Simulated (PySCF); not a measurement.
Estimate the missing entries of this data sheet.

Species: C5H7N.
Structure used (GFN2-xTB), in Å, numbered top down from 1:
```xyz
13
C5H7N angstrom
C      2.384    0.015   -0.796
C      1.169   -0.041   -0.361
C     -0.068   -0.075    0.067
C     -0.607   -1.176    0.933
C     -0.984    0.997   -0.301
N     -2.179    0.980    0.105
H      3.169    0.504   -0.239
H      2.676   -0.429   -1.735
H     -0.974   -0.754    1.866
H     -1.452   -1.646    0.433
H      0.157   -1.920    1.142
H     -0.544    1.780   -0.936
H     -2.751    1.765   -0.196
```

| property | level | value |
| --- | --- | --- |
| point group of the GFN2-xTB geometry | GFN2-xTB | ? |
| rotational constants A, B, C of the GFN2-xTB geometry | GFN2-xTB | ? |
| dipole moment | PBE0/def2-SVPD | ? |
| HOMO energy | PBE0/def2-SVPD | -7.28 eV |
| LUMO energy | PBE0/def2-SVPD | ? |
| lowest singlet excitation | TDDFT PBE0/def2-SVPD | 4.72 eV (263 nm, f = 0.000) |
| strongest line among the 6 lowest singlet transitions | TDDFT PBE0/def2-SVPD | ? |
| lowest triplet excitation (Tamm–Dancoff) | TDA PBE0/def2-SVPD | 3.62 eV |
| static isotropic polarisability | PBE0/def2-SVPD | 74.3 au |
| electronic spatial extent ⟨r²⟩ about the centre of nuclear charge | PBE0/def2-SVPD | 669 bohr² |
| 13C chemical shifts (computed TMS as zero) by class | GIAO PBE0/pcSseg-1 | ? |
| 1H chemical shifts (computed TMS as zero) by class | GIAO PBE0/pcSseg-1 | 11.01 (H13), 8.57 (H12), 5.22 (H7/H8), 2.00 (H9/H10/H11) ppm |
| isotropic shieldings of nuclei other than C and H, by class | GIAO PBE0/pcSseg-1 | -89 (N6) ppm |

The electronic properties come from PySCF, for the isolated species, density fitting. NMR classes are plain means over equivalent atoms (diastereotopic ones count apart unless rotation or inversion swaps them), as if these changed places fast; in this geometry the members of some classes differ.

Q: The rotational constants A, B, C of the GFN2-xTB geometry?

A: 7.315, 2.367, 1.830 GHz.

Q: The point group of the GFN2-xTB geometry?

A: Cs.

Q: Give the strongest line among the 6 lowest singlet transitions.

A: S4 at 5.88 eV (211 nm, f = 0.433).

Q: The LUMO energy?

A: -1.02 eV.

Q: What is the dipole moment?

A: 1.79 D.

Q: Give the 13C chemical shifts (computed TMS as zero) by class.

A: 231.4 (C2), 172.2 (C5), 110.3 (C3), 79.5 (C1), 16.4 (C4) ppm.

The vertical singlet–triplet gap S1 − T1 is 1.10 eV (TDDFT singlet less Tamm–Dancoff triplet; S1: HOMO−1→LUMO, weight 0.97; T1: HOMO→LUMO, weight 0.94). The largest Löwdin shares of the LUMO are 0.26 on N6, 0.22 on C2, 0.21 on C5 and 0.12 on C3. The largest Löwdin shares of the HOMO are 0.27 on C3, 0.27 on C2, 0.16 on N6 and 0.07 on C1.

For the NMR shielding job (PBE0/pcSseg-1), hardware: one thread of an Intel Xeon Platinum 8488C, shared host with 96 logical CPUs at a one-minute load of 4.0. Cost: 11 s, 0.64 GiB resident at most.

One conformer stands for the species.
